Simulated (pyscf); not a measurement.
Concerted two-bond exchange: `[CH3][Zn][SH]` → `[CH3][S][ZnH]`

Gas phase, singlet surface, charge 0. Bonds broken: C1–Zn2, S3–H7. Bonds formed: C1–S3, Zn2–H7. Optimised with ωB97X-D3(BJ)/def2-SVP in PySCF.

Transition state (Å):

```xyz
7

C      0.4875    -0.1864     0.9542
Zn    -0.2109     0.7736     2.5641
S     -0.0680     0.4589     4.6038
H     -0.3808    -0.4943     0.3575
H      1.0606    -1.0469     1.3248
H      1.1171     0.5218     0.4002
H     -0.9665     1.9334     1.8543
```

One imaginary mode, 179i cm⁻¹; descent along it reached the two sides named.

| bond | change | reactant side (Å) | saddle | product side |
|---|---|---|---|---|
| C1–Zn2 | breaks | 1.938 | 2.000 | 3.1 |
| S3–H7 | breaks | 1.349 | 3.2 | 3.7 |
| C1–S3 | forms | 4.1 | 3.7 | 1.831 |
| Zn2–H7 | forms | 2.6 | 1.556 | 1.537 |

Electronic energies relative to the reactant's lowest minimum found (kcal/mol):

| level | barrier | reaction energy | reverse barrier |
|---|---|---|---|
| ωB97X-D3(BJ)/def2-TZVP | 104.5 | +13.1 | 91.4 |
| PBE/def2-TZVP | 79.1 | +13.5 | 65.6 |
| r²SCAN/def2-TZVP | 82.1 | +13.7 | 68.3 |
| B3LYP-D3(BJ)/def2-TZVP | 88.2 | +13.0 | 75.2 |
| PBE0-D3(BJ)/def2-TZVP | 93.8 | +13.3 | 80.5 |
| M06-2X/def2-TZVP | 106.7 | +14.2 | 92.5 |
| ωB97M-D3(BJ)/def2-TZVP | 101.6 | +13.4 | 88.3 |
| HF/def2-TZVP | 128.3 | +12.3 | 116.0 |

With ωB97M-D3(BJ)/def2-TZVP energies and thermal terms (ideal gas, 1 atm, RRHO with modes under 100 cm⁻¹ raised to 100, one conformer, R ln 2 for chiral ones without a mode under 150 cm⁻¹), in kcal/mol:

| T (K) | ΔH‡ | ΔG‡ | ΔH | ΔG |
|---|---|---|---|---|
| 298 | 99.4 | 100.1 | +13.5 | +14.0 |
| 600 | 99.0 | 100.9 | +13.1 | +14.7 |
| 900 | 98.7 | 101.9 | +13.0 | +15.5 |
| 1200 | 98.3 | 103.1 | +13.0 | +16.3 |

From the product side, H₃C–S• + ZnH• lies, by one bond made or cut, 8.6 kcal/mol under this saddle at ωB97M-D3(BJ)/def2-TZVP. The same reactants have a lower exit, to CH₃• + [HS–Zn]• (no saddle counted: cutting one bond costs +74.6 kcal/mol at ωB97M-D3(BJ)/def2-TZVP, against +101.6 kcal/mol here). One saddle was located; it need not be the lowest between these sides. The saddle was optimised as a spin-restricted closed shell, and that solution is unstable towards spin polarisation: a biradical-like singlet solution lies lower, so the barriers above may be too high and the saddle's geometry may change. Elements up to Kr have no core potential and no relativistic terms here.
